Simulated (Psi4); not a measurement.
# wB97X-D/def2-SV(P) (sweep point 1) run of CH3NaS (SMILES C[S][Na])

Aim: the vertical electron affinity of CH3NaS at wB97X-D/def2-SV(P) (sweep point 1), from 2 runs. 

Program for the calculation: Psi4 1.11.

### Step 1. The molecule

The species is CH3NaS (6 atoms), meant as a singlet with charge 0. As SMILES, `C[S][Na]`. Geometry: relaxed at PBE0-D4/def2-TZVP.

Bond lengths: C1–S2 1.822 Å, S2–Na3 2.478 Å, C1–H4 1.092 Å, C1–H5 1.092 Å, C1–H6 1.092 Å. Angles: C1–S2–Na3 107.5°, S2–C1–H4 108.5°, S2–C1–H5 112.2°, S2–C1–H6 112.2°, H4–C1–H5 107.6°, H4–C1–H6 107.6°, H5–C1–H6 108.6°.

### Step 2. The energy at wB97X-D/def2-SV(P) (sweep point 1)

The input, input.inp:

```
memory 1600 mb

molecule {
  C     -0.78064586     0.62682216    -0.74058367
  S     -0.31917474    -2.31000121     0.99607464
  Na     3.84615958    -2.04657339     3.12088269
  H     -2.61859349     0.55312284    -1.67599810
  H      0.65176654     0.90083244    -2.20153094
  H     -0.77951203     2.27579717     0.50115537
  units bohr
  symmetry c1
}

set {
  basis                def2-SV(P)
  puream               true
  scf_type             pk
  dft_radial_points    99
  dft_spherical_points 590
}

e_tot = energy("wb97x-d")
```

The run is started by

```console
$ psi4 input.inp input.out -n 1
```

input.out (excerpt; [...] marks lines left out):

```text
[...]
  Running in c1 symmetry.
[...]
  Nuclear repulsion =  100.027039382486564
[...]
  Multiplicity = 1
[...]
  Nalpha       = 18
  Nbeta        = 18
[...]
    Number of basis functions: 53
[...]
   @RKS iter   1:  -600.04067130661997   -4.49267e-01   8.50431e-03 ADIIS/DIIS
[...]
   @RKS iter   9:  -600.17193890910073   -2.25334e-08   3.48183e-07 DIIS
[...]
    Orbital Energies [Eh]
    ---------------------
    Doubly Occupied:
       1A    -88.888577     2A    -38.619322     3A    -10.258863
       4A     -7.939359     5A     -5.894543     6A     -5.887752
       7A     -5.886152     8A     -2.351353     9A     -1.270788
      10A     -1.269981    11A     -1.267982    12A     -0.783749
      13A     -0.628295    14A     -0.457402    15A     -0.456131
      16A     -0.364829    17A     -0.241319    18A     -0.227598
[...]
  @RKS Final Energy:  -600.17193890910073
   => Energetics <=
    Nuclear Repulsion Energy =            100.0270393824865636
    One-Electron Energy =               -1031.9592783863959085
    Two-Electron Energy =                 365.3588838348747458
    DFT Exchange-Correlation Energy =     -33.5969312691532878
    Empirical Dispersion Energy =          -0.0016524709128088
    VV10 Nonlocal Energy =                  0.0000000000000000
    Total Energy =                       -600.1719389091007315
[...]
 Multipole Moments:
 ------------------------------------------------------------------------------------
     Multipole            Electronic (a.u.)      Nuclear  (a.u.)        Total (a.u.)
 ------------------------------------------------------------------------------------
 L = 1.  Multiply by 2.5417464519 to convert [e a0] to [Debye]
 Dipole X            :          7.0892324           -4.2214471            2.8677853
 Dipole Y            :         -4.0366161            4.4087439            0.3721278
 Dipole Z            :          5.8865802           -4.5197558            1.3668244
 Magnitude           :                                                    3.1985748
[...]
```

Wall time 8.4 s (1 thread of AMD EPYC 9R45 (Zen 5), shared host); peak memory 0.67 GiB.

### Step 3. The doublet anion

The input, job.in:

```
memory 1.6 GB

molecule {
  -1 2
  C     -0.78064586     0.62682216    -0.74058367
  S     -0.31917474    -2.31000121     0.99607464
  Na     3.84615958    -2.04657339     3.12088269
  H     -2.61859349     0.55312284    -1.67599810
  H      0.65176654     0.90083244    -2.20153094
  H     -0.77951203     2.27579717     0.50115537
  units bohr
  symmetry c1
}

set {
  basis                def2-SV(P)
  reference            uks
  puream               true
  scf_type             pk
  dft_radial_points    99
  dft_spherical_points 590
  maxiter              150
}

E = energy('wb97x-d')
```

The run is started by

```console
$ psi4 job.in job.out -n 1
```

job.out (excerpt; [...] marks lines left out):

```text
[...]
  Running in c1 symmetry.
[...]
  Nuclear repulsion =  100.027039382486564
[...]
  Multiplicity = 2
[...]
  Nalpha       = 19
  Nbeta        = 18
[...]
    Number of basis functions: 53
[...]
   @UKS iter   1:  -599.63753853548803   -4.61339e-02   1.36288e-02 ADIIS/DIIS
[...]
   @UKS iter  12:  -600.18357210358863   -2.01361e-08   2.82271e-07 DIIS
[...]
   @S^2 Observed:                7.508375157E-01
[...]
    Orbital Energies [Eh]
    ---------------------
    Alpha Occupied:
       1A    -88.747185     2A    -38.407402     3A    -10.139922
       4A     -7.798361     5A     -5.754118     6A     -5.746118
       7A     -5.745273     8A     -2.142109     9A     -1.062203
      10A     -1.061468    11A     -1.059419    12A     -0.659417
      13A     -0.499163    14A     -0.338681    15A     -0.338260
      16A     -0.234547    17A     -0.106048    18A     -0.092921
      19A     -0.011501
    Alpha Virtual:
      20A      0.205275    21A      0.213528    22A      0.240485
      23A      0.297890    24A      0.305536    25A      0.355687
[...]
  @UKS Final Energy:  -600.18357210358863
   => Energetics <=
    Nuclear Repulsion Energy =            100.0270393824865636
    One-Electron Energy =               -1037.4839690049698220
    Two-Electron Energy =                 370.9164876812921534
    DFT Exchange-Correlation Energy =     -33.6414776914845959
    Empirical Dispersion Energy =          -0.0016524709128088
    VV10 Nonlocal Energy =                  0.0000000000000000
    Total Energy =                       -600.1835721035886309
[...]
 Multipole Moments:
 ------------------------------------------------------------------------------------
     Multipole            Electronic (a.u.)      Nuclear  (a.u.)        Total (a.u.)
 ------------------------------------------------------------------------------------
 L = 1.  Multiply by 2.5417464519 to convert [e a0] to [Debye]
 Dipole X            :          2.6649522           -4.2214471           -1.5564949
 Dipole Y            :         -3.7565890            4.4087439            0.6521548
 Dipole Z            :          3.3455563           -4.5197558           -1.1741995
 Magnitude           :                                                    2.0559005
[...]
```

It took 11 s on 1 thread of AMD EPYC 9R45 (Zen 5), shared host; peak memory 0.69 GiB.

### Step 4. Outcome

At wB97X-D/def2-SV(P) (sweep point 1):

| quantity | value |
| --- | --- |
| singlet CH3NaS: total energy | -600.17194 Eh |
| singlet CH3NaS: dipole moment | 8.13 D |
| singlet CH3NaS: HOMO energy | -6.19 eV |
| singlet CH3NaS: LUMO energy | -0.19 eV |
| singlet CH3NaS: HOMO–LUMO gap | 6.00 eV |
| singlet CH3NaS: dispersion energy | -4.34 kJ/mol |
| doublet anion: total energy | -600.18357 Eh |
| doublet anion: HOMO energy (highest over α and β) | -0.31 eV |
| doublet anion: LUMO energy (lowest over α and β) | 5.18 eV |
| doublet anion: dispersion energy | -4.34 kJ/mol |
| doublet anion: ⟨S²⟩ | 0.751 |
| vertical electron affinity (to the doublet anion) | 0.317 eV |

What this shows: At fixed nuclei the extra electron is bound by 0.32 eV (30.5 kJ/mol). The basis has no diffuse functions, so the error can be as large as this value.
